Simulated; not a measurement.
Coupled-cluster run, `O=C1CC1(F)F`.

```yaml
crystal:
  periodic: [false, false, false]
  atoms:
    - {symbol: O, position_ang: [-0.889088, -0.751384, 1.828244]}
    - {symbol: C, position_ang: [-0.397368, -0.347030, 0.828383]}
    - {symbol: C, position_ang: [0.650645, -0.516227, -0.214329]}
    - {symbol: C, position_ang: [-0.340609, 0.637335, -0.276957]}
    - {symbol: F, position_ang: [-1.256009, 0.632926, -1.251038]}
    - {symbol: F, position_ang: [0.116964, 1.876650, -0.073116]}
    - {symbol: H, position_ang: [0.528918, -1.315540, -0.941831]}
    - {symbol: H, position_ang: [1.678747, -0.273829, 0.044944]}
basis:
  gaussian: {orbitals: def2-TZVPP}
correlation: {method: ccsd_t}
```

```sh
$ dft run in.yaml --threads 4 --pin off --events-out ev --progress --plain --max-ram 10444MiB
```

Output of the program, abridged:

```
Functional definition: HF
1370 factors; integrals over basis functions are off by at most 9.6e-4 eV
mean field evaluation 1: about -10569.2465 eV, gradient 4.5e1 eV
mean field evaluation 2: about -10569.5219 eV, gradient 4.5e1 eV
mean field evaluation 4: about -10573.7117 eV, gradient 5.8e0 eV
mean field evaluation 8: about -10573.8369 eV, gradient 6.3e-1 eV
mean field evaluation 16: about -10573.8397 eV, gradient 4.6e-6 eV
mean field -10573.83972809 eV, -388.5814428013 hartree, gradient 4.6e-6 eV, S^2 0.000000; 0 other end points of the search recorded, 0 dependent functions left out
6 core orbitals not correlated: weight in the atoms' cores, before any rotation towards them, 1.000 or more for the frozen orbitals, at most 0.000 for the correlated occupied ones
reference -10573.83972809 eV, -388.5814428013 hartree; 17, 17 occupied and 191, 191 virtual orbitals, 1370 factors
second order -32.34506207 eV of doubles, -0.00000000 eV of singles
cycle   1  -31.74847035 eV  change    6.0e-1 eV  update   1.3e-1
cycle   2  -32.50207861 eV  change   -7.5e-1 eV  update   4.2e-2
cycle   3  -32.69325243 eV  change   -1.9e-1 eV  update   2.0e-2
cycle   4  -32.67252273 eV  change    2.1e-2 eV  update   4.9e-3
cycle   5  -32.66913669 eV  change    3.4e-3 eV  update   2.2e-3
cycle   6  -32.67110678 eV  change   -2.0e-3 eV  update   6.9e-4
cycle   7  -32.67096637 eV  change    1.4e-4 eV  update   2.9e-4
cycle   8  -32.67072521 eV  change    2.4e-4 eV  update   9.2e-5
cycle   9  -32.67074601 eV  change   -2.1e-5 eV  update   3.6e-5
cycle  10  -32.67077336 eV  change   -2.7e-5 eV  update   1.2e-5
perturbative correction -1.30351814 eV, -0.0479034079 hartree
Total energy: -10607.81401959 eV, -389.8299749853 hartree
```

Run time 41 s (4 threads of an Intel Xeon 6975P-C on a shared host); peak host memory 3.8 GiB.

MP2 recovers 95.2 % of the CCSD(T) correlation energy and the triples give 3.8 %; T1 = 0.0141.
